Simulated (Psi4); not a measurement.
# CH2NO (SMILES C=N[O]): UB3LYP/6-31G(d) (Cartesian functions)

Aim: the energy change on altering one bond length of CH2NO at UB3LYP/6-31G* (Cartesian functions), from 2 runs. 

The results are computed with Psi4 1.11.

**1. Starting point**

CH2NO: 5 atoms, total charge 0, spin state doublet. SMILES: `C=N[O]`. The shape is that of a GFN2-xTB optimisation.

Bond lengths: C1–N2 1.249 Å, N2–O3 1.213 Å, C1–H4 1.088 Å, C1–H5 1.076 Å. Angles: C1–N2–O3 141.9°, N2–C1–H4 123.2°, N2–C1–H5 118.4°, H4–C1–H5 118.4°.

**2. Energy and forces at UB3LYP/6-31G(d) (Cartesian functions)**

job.py reads:

```python
import psi4

psi4.set_memory(1600000000)
psi4.set_num_threads(1)
psi4.set_output_file('run.log', False)

molecule = psi4.geometry("""
0 2
C     -0.360350     0.293030    -0.157290
N      0.651970    -0.149800     0.425370
O      1.319840    -1.154690     0.548480
H     -0.973290    -0.307680    -0.826120
H     -0.638170     1.319140     0.009570
symmetry c1
""")

options = {'reference': 'uks', 'puream': False, 'e_convergence': 1e-09, 'd_convergence': 1e-08, 'scf_type': 'pk', 'dft_radial_points': 99, 'dft_spherical_points': 590, 'maxiter': 200}
psi4.set_options(options)

result, w = psi4.gradient("b3lyp/6-31G*", molecule=molecule, return_wfn=True)
psi4.oeprop(w, "LOWDIN_CHARGES", "DIPOLE", "WIBERG_LOWDIN_INDICES", title="B3LYP")
print('gradient / Eh bohr^-1')
print(result.np.round(6))
print(f'energy = {w.energy():.10f} Eh')
```

Launch:

```bash
$ python job.py
```

run.log, shortened:

```text
[...]
  Running in c1 symmetry.
[...]
  Nuclear repulsion =   65.778317617365190
[...]
  Multiplicity = 2
[...]
  Nalpha       = 12
  Nbeta        = 11
[...]
    Number of basis functions: 49
[...]
   @UKS iter   1:  -169.07978177459225   -2.36525e-01   9.13190e-03 ADIIS/DIIS
[...]
   @UKS iter  15:  -169.17716708019697   -1.98952e-13   4.33133e-09 DIIS
[...]
   @S^2 Observed:                7.575764672E-01
[...]
    Orbital Energies [Eh]
    ---------------------
    Alpha Occupied:
       1A    -19.220414     2A    -14.463610     3A    -10.239159
       4A     -1.172258     5A     -0.887834     6A     -0.606827
       7A     -0.535174     8A     -0.527316     9A     -0.479977
      10A     -0.416358    11A     -0.271589    12A     -0.247686
    Alpha Virtual:
      13A     -0.004109    14A      0.114397    15A      0.151461
      16A      0.232449    17A      0.292989    18A      0.526343
      19A      0.582672    20A      0.607191    21A      0.659271
      22A      0.686451    23A      0.725264    24A      0.794582
      25A      0.815503    26A      0.907001    27A      0.942069
[...]
  @UKS Final Energy:  -169.17716708019697
   => Energetics <=
    Nuclear Repulsion Energy =             65.7783176173651896
    One-Electron Energy =                -359.6880044840625601
    Two-Electron Energy =                 142.1952674772259400
    DFT Exchange-Correlation Energy =     -17.4627476907255392
    Empirical Dispersion Energy =           0.0000000000000000
    VV10 Nonlocal Energy =                  0.0000000000000000
    Total Energy =                       -169.1771670801969663
[...]
  -Total Gradient:
     Atom            X                  Y                   Z
    ------   -----------------  -----------------  -----------------
       1        0.030862562155    -0.007372669478     0.020034386346
       2       -0.025965925400    -0.007048102289    -0.021418669943
       3       -0.004927378327     0.016143894985     0.002106125145
       4       -0.000238836036     0.004221587724     0.001367430476
       5        0.000268659720    -0.005943460587    -0.002089514939
[...]
 Multipole Moments:
 ------------------------------------------------------------------------------------
     Multipole            Electronic (a.u.)      Nuclear  (a.u.)        Total (a.u.)
 ------------------------------------------------------------------------------------
 L = 1.  Multiply by 2.5417464519 to convert [e a0] to [Debye]
 Dipole X            :          1.8931089           -2.5421131           -0.6490042
 Dipole Y            :         -1.1624882            1.6267012            0.4642130
 Dipole Z            :          0.9685655           -1.2766059           -0.3080404
 Magnitude           :                                                    0.8553298
[...]
```

Standard output:

```text
gradient / Eh bohr^-1
[[ 0.030863 -0.007373  0.020034]
 [-0.025966 -0.007048 -0.021419]
 [-0.004927  0.016144  0.002106]
 [-0.000239  0.004222  0.001367]
 [ 0.000269 -0.005943 -0.00209 ]]
energy = -169.1771670802 Eh
```

Wall time 13 s (1 thread of AMD EPYC 9R45 (Zen 5), shared host); peak memory 0.59 GiB.

**3. The distorted shape: the energy at UB3LYP/6-31G(d) (Cartesian functions)**

ch2no.xyz reads:

```xyz
5
CH2NO
C     -0.053877     0.593388     0.177128
N      0.958443     0.150558     0.759788
O      1.626313    -0.854332     0.882898
H     -0.973290    -0.307680    -0.826120
H     -0.331697     1.619498     0.343988
```

calc.py reads:

```python
import psi4

psi4.set_memory(1600000000)
psi4.set_num_threads(1)
psi4.set_output_file('output.dat', False)

with open('ch2no.xyz') as f:
    atoms = ''.join(f.readlines()[2:])
geom = psi4.geometry('0 2\n' + atoms + 'symmetry c1')

options = {'basis': '6-31G*', 'reference': 'uks', 'puream': False, 'e_convergence': 1e-09, 'd_convergence': 1e-08, 'scf_type': 'pk', 'dft_radial_points': 99, 'dft_spherical_points': 590, 'maxiter': 200}
psi4.set_options(options)

energy_value, wavefunction = psi4.energy("b3lyp", return_wfn=True)
print(f'total energy {energy_value:.8f} hartree = {energy_value * 27.211386:.5f} eV')
for k, v in sorted(psi4.core.scalar_variables().items()):
    print(f'{k:45s} {v:18.10f}')
```

Launch:

```bash
$ python calc.py
```

output.dat, shortened:

```text
[...]
  Running in c1 symmetry.
[...]
  Nuclear repulsion =   64.234786646788407
[...]
  Multiplicity = 2
[...]
  Nalpha       = 12
  Nbeta        = 11
[...]
    Number of basis functions: 49
[...]
   @UKS iter   1:  -168.97351062488536   -2.86212e-01   9.78185e-03 DIIS/ADIIS
[...]
   @UKS iter  16:  -169.10703797898466   -1.56319e-12   8.10747e-09 DIIS
[...]
   @S^2 Observed:                7.742203641E-01
[...]
    Orbital Energies [Eh]
    ---------------------
    Alpha Occupied:
       1A    -19.228118     2A    -14.477283     3A    -10.272904
       4A     -1.179754     5A     -0.891648     6A     -0.590626
       7A     -0.540789     8A     -0.495396     9A     -0.486860
      10A     -0.378596    11A     -0.276045    12A     -0.256668
    Alpha Virtual:
      13A     -0.020564    14A     -0.005675    15A      0.125537
      16A      0.239486    17A      0.293033    18A      0.521349
      19A      0.601072    20A      0.616358    21A      0.653882
      22A      0.679341    23A      0.698228    24A      0.719902
      25A      0.823650    26A      0.856571    27A      0.936029
[...]
  @UKS Final Energy:  -169.10703797898466
   => Energetics <=
    Nuclear Repulsion Energy =             64.2347866467884074
    One-Electron Energy =                -356.5159464183466866
    Two-Electron Energy =                 140.5284990707632460
    DFT Exchange-Correlation Energy =     -17.3543772781896166
    Empirical Dispersion Energy =           0.0000000000000000
    VV10 Nonlocal Energy =                  0.0000000000000000
    Total Energy =                       -169.1070379789846641
[...]
 Multipole Moments:
 ------------------------------------------------------------------------------------
     Multipole            Electronic (a.u.)      Nuclear  (a.u.)        Total (a.u.)
 ------------------------------------------------------------------------------------
 L = 1.  Multiply by 2.5417464519 to convert [e a0] to [Debye]
 Dipole X            :          2.3002955           -2.8162513           -0.5159557
 Dipole Y            :         -0.8039446            1.3580329            0.5540883
 Dipole Z            :          1.3978787           -1.5757406           -0.1778620
 Magnitude           :                                                    0.7777268
[...]
```

On the terminal:

```text
total energy -169.10703798 hartree = -4601.63689 eV
CURRENT ENERGY                                   -169.1070379790
CURRENT REFERENCE ENERGY                         -169.1070379790
DD SOLVATION ENERGY                                 0.0000000000
DFT FUNCTIONAL TOTAL ENERGY                      -169.1070379790
DFT TOTAL ENERGY                                 -169.1070379790
DFT VV10 ENERGY                                     0.0000000000
DFT XC ENERGY                                     -17.3543772782
GRID ELECTRONS ALPHA                               12.0000000219
GRID ELECTRONS BETA                                10.9999999921
GRID ELECTRONS TOTAL                               23.0000000140
NUCLEAR REPULSION ENERGY                           64.2347866468
ONE-ELECTRON ENERGY                              -356.5159464183
PCM POLARIZATION ENERGY                             0.0000000000
PE ENERGY                                           0.0000000000
SCF ITERATION ENERGY                             -169.1070379790
SCF ITERATIONS                                     16.0000000000
SCF TOTAL ENERGY                                 -169.1070379790
TWO-ELECTRON ENERGY                               140.5284990708
XC GRID RADIAL POINTS                              99.0000000000
XC GRID SPHERICAL POINTS                          590.0000000000
XC GRID TOTAL POINTS                           277570.0000000000
```

Run time: 12 s. Hardware: 1 thread of AMD EPYC 9R45 (Zen 5), shared host; peak memory 0.59 GiB.

**4. What came out**

At UB3LYP/6-31G* (Cartesian functions):

```
                                                         quantity          value
                                        first shape: total energy  -169.17717 Eh
                                       first shape: dipole moment         2.17 D
                  first shape: HOMO energy (highest over α and β)       -6.74 eV
                   first shape: LUMO energy (lowest over α and β)       -2.56 eV
                                                first shape: ⟨S²⟩          0.758
                            first shape: largest force on an atom     1.930 eV/Å
                                    distorted shape: total energy  -169.10704 Eh
                                   distorted shape: dipole moment         1.98 D
              distorted shape: HOMO energy (highest over α and β)       -6.98 eV
               distorted shape: LUMO energy (lowest over α and β)       -3.28 eV
                                            distorted shape: ⟨S²⟩          0.774
energy change with the C1–H4 bond stretched from 1.088 to 1.632 Å       1.908 eV
```

What this shows: With the C1–H4 bond stretched from 1.088 to 1.632 Å the energy rises by 1.91 eV (184 kJ/mol). The first shape isn't relaxed at this level, so the change isn't measured from a minimum. The largest force (first shape) is 1.93 eV/Å: the shape isn't a stationary point for this species at this level.
